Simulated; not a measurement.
## Reading a saddle point

A first-order saddle point of CH8AlN, closed shell, PBE0-D4/def2-TZVP, with one imaginary mode of 1198i cm⁻¹:

Al1  (-1.195, 0.946, -0.073)
N2  (0.054, -0.339, 0.536)
C3  (0.878, -1.139, -0.352)
H4  (-2.308, 1.314, 0.994)
H5  (-1.376, 1.023, -1.646)
H6  (0.460, 1.037, 0.582)
H7  (0.260, 1.972, 0.345)
H8  (-0.087, -0.778, 1.435)
H9  (1.141, -0.549, -1.235)
H10  (0.362, -2.038, -0.710)
H11  (1.812, -1.449, 0.125)
(Å)

Computed with an electronic-structure code (basis: def2-TZVPP and def2-QZVPP); correlated methods freeze the cores. Extrapolation: Hartree–Fock as exp(−7.88 √X), correlation as X^−2.97.

(1) Which contacts change along the imaginary mode, and what lies on either side? (A judgement: the text doesn't fix the answer.)

(2) Which side is lower, and how far does the saddle lie above each? (An estimate is asked for; the value comes from the calculation.)

The T1 diagnostic stays at or below 0.013.

Answers

(1) By the calculation: The step is CH₆AlN ([CH3][NH][AlH2]) + H₂ → CH₅N ([CH3][NH2]) + AlH₃ (still joined by a long Al–N bond), with the molecules in contact on both sides. Shortening one way: Al1–H7, N2–H6; lengthening the same way: Al1–N2, H6–H7.
```
  pair  one side (Å)  saddle (Å)  other side (Å)
Al1–H7          2.77        1.83            1.61
 N2–H6          3.14        1.44            1.02
Al1–N2          1.77        1.89            2.05
 H6–H7          0.75        0.99            2.99
```

(2) By the calculation: The side with Al1–H7, N2–H6 short is lower by 53.0 kJ/mol; the saddle lies 142.9 kJ/mol above it and 89.9 kJ/mol above the other (CCSD(T) at an estimated basis limit (MP2 extrapolated from triple and quadruple zeta, plus CCSD(T) − MP2 in triple zeta); electronic energies).

Labels in which every atom is bracketed show which atoms are joined, not bond orders.

For scale, one of the runs: CCSD(T)/def2-TZVPP, 216 basis functions, launched by `dft run in.yaml --threads 2 --pin off --events-out ev --progress --plain --max-ram 4352MiB`. Time: 58 s of wall clock on 2 CPU threads of an Intel Xeon Platinum 8375C; the host was shared. Peak host memory: 3.1 GiB.
